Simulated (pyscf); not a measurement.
## Four-centre exchange: H₂N–GaH₂ (SMILES [NH2][GaH2]) + HCl (SMILES Cl) → H₂N–GaH₂ (SMILES [NH2][GaH2]) + HCl (SMILES Cl)

Gas phase, singlet surface, charge 0. Bonds broken: Ga2–H8, H5–Cl7. Bonds formed: Ga2–H5, Cl7–H8. Single points on ωB97X-D3(BJ)/def2-SVP structures (PySCF, gas phase). Correlated levels are frozen-core, on RHF or UHF. ΔMP2 is the change of the MP2 total energy from the triple- to the quadruple-zeta basis.

Transition state (Å):

```xyz
8

N     -1.7851    -0.6342    -0.1944
Ga    -0.6907     0.7440    -0.4899
H     -1.5212    -1.5913    -0.4004
H     -2.7200    -0.5594     0.1884
H      1.7508    -0.1132     0.2417
H     -0.8014     2.2619    -0.2874
Cl     1.2219     0.0042    -1.3331
H      0.5155     0.1928    -2.8299
```

One imaginary mode, 857i cm⁻¹; descent along it reached the two sides named, in the forms told below.

```
bond    change  reactant side (Å)  saddle  product side
------  ------  -----------------  ------  ------------
Ga2–H8  breaks              1.553     2.7           3.2
H5–Cl7  breaks              1.286   1.665           3.3
Ga2–H5   forms                3.1     2.7         1.562
Cl7–H8   forms                3.3   1.666         1.285
```

Electronic energies relative to the separated reactants (eV):

```tsv
level	barrier	reaction energy	reverse barrier
ωB97X-D3(BJ)/def2-TZVP	3.60	0.00	3.60
PBE/def2-TZVP	2.96	0.00	2.96
r²SCAN/def2-TZVP	3.14	0.00	3.14
B3LYP-D3(BJ)/def2-TZVP	3.27	0.00	3.27
PBE0-D3(BJ)/def2-TZVP	3.26	0.00	3.26
M06-2X/def2-TZVP	3.44	0.00	3.44
ωB97M-D3(BJ)/def2-TZVP	3.62	0.00	3.62
HF/def2-TZVP	4.51	0.00	4.51
MP2/def2-QZVPP	3.53	0.00	3.53
CCSD/def2-TZVPP	3.67	0.00	3.67
CCSD(T)/def2-TZVPP	3.47	0.00	3.47
CCSD(T)/def2-TZVPP + ΔMP2(QZVPP)	3.42	0.00	3.42
```

With CCSD(T)/def2-TZVPP + ΔMP2(QZVPP) energies and thermal terms (ideal gas, 1 atm, RRHO with modes under 100 cm⁻¹ raised to 100, one conformer, R ln 2 for chiral ones without a mode under 150 cm⁻¹), in eV:

| T (K) | ΔH‡ | ΔG‡ | ΔH | ΔG |
|---|---|---|---|---|
| 298 | 3.31 | 3.70 | 0.00 | 0.00 |
| 600 | 3.32 | 4.08 | 0.00 | 0.00 |
| 900 | 3.35 | 4.46 | 0.00 | 0.00 |
| 1200 | 3.38 | 4.82 | 0.00 | 0.00 |

On the reactant side the descent ends in a complex (not fully relaxed), 0.18 eV under the separated species and 3.79 eV under the saddle at ωB97X-D3(BJ)/def2-TZVP. At the saddle there is also a short Cl–Ga contact that neither side keeps. The same reactants have a lower exit, to H₂N–GaH–Cl + H₂ (barrier +0.43 eV at ωB97M-D3(BJ)/def2-TZVP, against +3.62 eV here). This is the saddle that the search found; another between the same sides may lie lower. The CCSD(T) − MP2 part came from the unnamed code, without density fitting, on the same reference. The frozen core leaves the outer d or s,p core shells of the metals and heavy elements correlated in the MP2 and CC values, and def2-TZVPP describes them poorly, which can shift differences by a few kcal/mol. Elements up to Kr have no core potential and no relativistic terms here.
